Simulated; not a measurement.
This script for a ranking of conformers of C3H3NO2, SMILES N#CCOC=O with the program, Python API holds a mistake.

`conformers.py`:
```python
'''Conformer energies of C3H3NO2.'''

import dft as az
from rdkit import Chem
from rdkit.Chem import AllChem

BASIS_SET = '6-31G*'
XC = 'hf'
SMEARING = 'fermi_dirac'
WIDTH_EV = 0.1


def main() -> None:
    rd = Chem.AddHs(Chem.MolFromSmiles('N#CCOC=O'))
    ids = list(AllChem.EmbedMultipleConfs(rd, numConfs=20, randomSeed=85, pruneRmsThresh=0.4))
    field = [energy for _, energy in AllChem.MMFFOptimizeMoleculeConfs(rd)]
    distinct = {round(e, 2): i for i, e in zip(ids, field)}
    chosen = sorted(distinct.items())[:5]
    found = []
    for force_field, index in chosen:
        geometry = az.Crystal.molecule()
        for atom, xyz in zip(rd.GetAtoms(), rd.GetConformer(index).GetPositions()):
            geometry = geometry.atom(atom.GetSymbol(), xyz.round(5).tolist())
        job = geometry.calculation()
        job = job.basis(gaussian=BASIS_SET)
        job = job.functional(XC)
        job = job.occupations(SMEARING, width=WIDTH_EV)
        found.append(job.run(threads=1).report['free_energy_ev'])
    print('conformer   MMFF (kcal/mol)   this level (eV)')
    for (force_field, index), e in zip(chosen, found):
        print(f'{index:9d} {force_field - chosen[0][0]:17.2f} {(e - min(found)):17.3f}')


if __name__ == '__main__':
    main()
```

`python conformers.py` gives:
```text
Traceback (most recent call last):
  File "conformers.py", line 35, in <module>
    main()
    ~~~~^^
  File "conformers.py", line 28, in main
    found.append(job.run(threads=1).report['free_energy_ev'])
                 ~~~~~~~^^^^^^^^^^^
  ...
dft.RefusalError: invalid value for `basis.gaussian`: such a run doesn't read scf.occupations; remove what it names
```
(Library frames cut from the traceback.)

Why does it end like this?

The fault: in this program a Gaussian-basis run takes no smearing. The correction:

`conformers.py`
```python
'''Conformer energies of C3H3NO2.'''

import dft as az
from rdkit import Chem
from rdkit.Chem import AllChem

BASIS_SET = '6-31G*'
XC = 'hf'


def main() -> None:
    rd = Chem.AddHs(Chem.MolFromSmiles('N#CCOC=O'))
    ids = list(AllChem.EmbedMultipleConfs(rd, numConfs=20, randomSeed=85, pruneRmsThresh=0.4))
    field = [energy for _, energy in AllChem.MMFFOptimizeMoleculeConfs(rd)]
    distinct = {round(e, 2): i for i, e in zip(ids, field)}
    chosen = sorted(distinct.items())[:5]
    found = []
    for force_field, index in chosen:
        geometry = az.Crystal.molecule()
        for atom, xyz in zip(rd.GetAtoms(), rd.GetConformer(index).GetPositions()):
            geometry = geometry.atom(atom.GetSymbol(), xyz.round(5).tolist())
        job = geometry.calculation()
        job = job.basis(gaussian=BASIS_SET)
        job = job.functional(XC)
        found.append(job.run(threads=1).report['free_energy_ev'])
    print('conformer   MMFF (kcal/mol)   this level (eV)')
    for (force_field, index), e in zip(chosen, found):
        print(f'{index:9d} {force_field - chosen[0][0]:17.2f} {(e - min(found)):17.3f}')


if __name__ == '__main__':
    main()
```

The mended script runs so:

Running `python conformers.py` prints:
```text
conformer   MMFF (kcal/mol)   this level (eV)
        0              0.00             0.000
        2              0.52             0.020
```

The conformers keep their force-field geometries. Timing: 1.5 s on 1 thread of Intel(R) Xeon(R) 6975P-C (Granite Rapids), on a shared host, peak memory 0.28 GiB.

(Lines on the test bed's own set-up are left out of the output.)
